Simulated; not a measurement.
## A rate constant, worked out

An elementary step of CH$_{3}$NOS, singlet (CH₃NOS ([NH][C]([OH])[SH]) → CH₃NOS ([NH2][C]([O])[SH]); H–O broken or loosened, H–N formed or tightened). The start structure is the reactant molecule, and the electronic barrier above it is 1.474 eV by CCSD(T) at an estimated basis limit (MP2 extrapolated from triple and quadruple zeta, plus CCSD(T) − MP2 in triple zeta). Program: an electronic-structure code. Basis: def2-TZVPP and def2-QZVPP. Cores are frozen in the correlated methods. Extrapolation: Hartree–Fock as exp(−7.88 √X), correlation as X^−2.97. Harmonic wavenumbers at PBE0-D4/def2-TZVP, in cm⁻¹:

Start: 204, 356, 472, 511, 659, 714, 805, 904, 1074, 1230, 1392, 1730, 2724, 3572, 3768.

Saddle: 1921i, 261, 335, 428, 547, 573, 919, 946, 1091, 1143, 1470, 1600, 2162, 2728, 3624.

Work out the transition-state-theory rate constant at 600 K from these numbers alone (harmonic vibrations; rotation, path degeneracy and anharmonicity left out), and the Wigner tunnelling factor. Use 1 cm⁻¹ = 1.2398 × 10⁻⁴ eV and k_B = 8.617 × 10⁻⁵ eV/K.

Zero-point energies, half the sums: start 20115/2 cm⁻¹ = 1.2470 eV; saddle, real modes only, 17827/2 cm⁻¹ = 1.1051 eV.
Barrier with zero-point energy: 1.474 + 1.1051 − 1.2470 = 1.3321 eV.
k_BT = 0.05170 eV, so the barrier is 25.76 k_BT.
Vibrational partition functions from the zero-point level, ln q = −Σ ln(1 − exp(−hν/k_BT)): start 3.136, saddle 2.836.
k = (k_BT/h) exp(ln q‡ − ln q) exp(−E0/k_BT), with log₁₀(k_BT/h in s⁻¹) = 13.10: log₁₀ k = 13.10 + (-0.300 − 25.76)/2.3026 = 1.78, so k ≈ 6 × 10^(1) s⁻¹.
Wigner factor: 1 + (hν‡/k_BT)²/24 = 1 + (4.61)²/24 = 1.88, too large for this simple formula to be trusted. A change of 1 kcal/mol (0.043 eV) in the barrier would change k by a factor of 2.3 at this temperature.

The T1 diagnostic stays at or below 0.018.

Labels in which every atom is bracketed show which atoms are joined, not bond orders.

For scale, one of the runs: CCSD(T)/def2-TZVPP, 177 basis functions, launched by `dft run in.yaml --threads 2 --pin off --events-out ev --progress --plain --max-ram 4352MiB`. Hardware: 2 CPU threads of an Arm Neoverse V1, shared host. Wall time 41 s; peak host memory 1.7 GiB.
